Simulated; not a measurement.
Computed with an electronic-structure code on PBE0-D4/def2-TZVP structures; ΔE is electronic, products minus reactants. CCSD(T)/CBS is the MP2 limit (def2-TZVPP, def2-QZVPP) plus CCSD(T) − MP2 in def2-TZVPP, frozen cores. Functionals use def2-TZVPP. Each species was taken in one conformer, which may not be the lowest.

Consider the isomerisation: `CCN(C)C` → `CCC(C)N`.

Question: Is it downhill or uphill in electronic energy at CCSD(T)/CBS, and by how much? (Best estimate.)

Answer: The calculation gave: Downhill: ΔE = -57.6 kJ/mol.

Question: What do these levels give: PBE, r2SCAN, HF/def2-TZVPP, CCSD(T)/def2-TZVPP, SCS-MP2/def2-QZVPP, HF/CBS(def2)? (Estimate.)

Answer: Computed: PBE -52.0, r2SCAN -54.6, HF/def2-TZVPP -53.0, CCSD(T)/def2-TZVPP -55.2, SCS-MP2/def2-QZVPP -55.6, HF/CBS(def2) -52.8 kJ/mol.

Largest T1 diagnostic among the species: 0.009.

At CCSD(T), def2-SVP lies +8.2 kJ/mol from the extrapolated value and def2-TZVPP +2.4 kJ/mol. From BLYP to BHLYP (50 % exact exchange), in def2-TZVPP and without D4, ΔE moves by −4.0 kJ/mol. Leaving LDA and LC-ωPBE aside and taking each functional with its dispersion term where it has one, the values, not all of them listed here, spread over 9.0 kJ/mol, from PBE-QIDH to BLYP-D4. LDA lies +3.0 kJ/mol from PBE without D4.

Wall times of runs on species here (16 atoms): BLYP-D4/def2-TZVPP single point (2 runs), 3.4 to 6.5 s each on 2 to 4 threads; CCSD(T)/def2-TZVPP single point (2 runs), 7.5 s to 11 min each on 2 to 4 threads, plus one NVIDIA H100 GPU for one of the runs. The processor was Intel Xeon Platinum 8375C (where recorded). Some hosts and some GPUs were shared with other jobs. The program was a development build.
